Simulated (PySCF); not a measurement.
The vertical singlet excitations below were computed for one of the candidates. Computed with TDDFT B3LYP/def2-SVPD, vertical, gas phase, core orbitals frozen in the response in PySCF 2.14.0, density-fitted response routines. Geometries: GFN2-xTB, one conformer each.

```csv
state,ν̃ (cm⁻¹),f,"main configurations (H = HOMO, L = LUMO)"
S1,48680,0.036,H→L (91%)
S2,51540,0.029,H-1→L (87%)
S3,52720,0.082,H→L+1 (87%)
S4,54600,0.021,H→L+2 (94%)
S5,56840,0.0044,"H-1→L+1 (77%), H→L+3 (13%)"
S6,58180,0.057,"H→L+3 (73%), H-1→L+1 (13%)"
S7,58990,0.020,H-1→L+2 (84%)
S8,59230,0.014,"H-2→L (78%), H→L+5 (9%)"
```

Triplets computed (Tamm–Dancoff): 5.24, 5.60, 6.05 eV.

Orbital energies (eV): HOMO-3 -8.58, HOMO-2 -8.19, HOMO-1 -7.46, HOMO -6.87, LUMO -0.01, LUMO+1 0.48, LUMO+2 0.79.

Question: Which structure fits? All have the formula C4H9OP.
A. `C=CP(C)(C)=O`
B. `COCPC=C`
C. `OCPC1CC1`

Answer: C. Its S1, at 6.04 eV, is the highest among the candidates; the nearest of the others has S1 at 5.60 eV. S1 is HOMO→LUMO (91%). Löwdin shares by element: HOMO phosphorus 55%, carbon 23% or more, oxygen 7% (atoms not listed hold the other 15%); LUMO phosphorus 23%, oxygen 19%, carbon 16% or more, hydrogen 13% or more (atoms not listed hold the other 28%). At the same level the other candidates give, for their lowest levels:
- `C=CP(C)(C)=O`: 5.60 eV (f 0.002); 5.64 eV (f 0.015); 6.73 eV (f 0.035); 6.85 eV (f 0.018); 7.34 eV (f 0.409); T1 4.48 eV; HOMO -7.39, LUMO -0.84 eV
- `C=CPCOC`: 5.59 eV (f 0.186); 6.09 eV (f 0.020); 6.30 eV (f 0.008); 6.38 eV (f 0.003); 6.61 eV (f 0.018); T1 4.08 eV; HOMO -6.47, LUMO -0.31 eV

Conformer computed: `[OH:1][CH2:2][PH:3][CH:4]1[CH2:5][CH2:6]1`: O1–C2–P3–C4 -72°, C2–P3–C4–C5 102°, H–O1–C2–P3 -60°.

Cost: 3 timed runs behind this (TDDFT B3LYP/def2-SVPD; inputs of 15 atoms) needed 27 to 70 s of wall time each, on one thread of Arm Neoverse V2 (where recorded). Some hosts were shared with other jobs, which can slow a run.
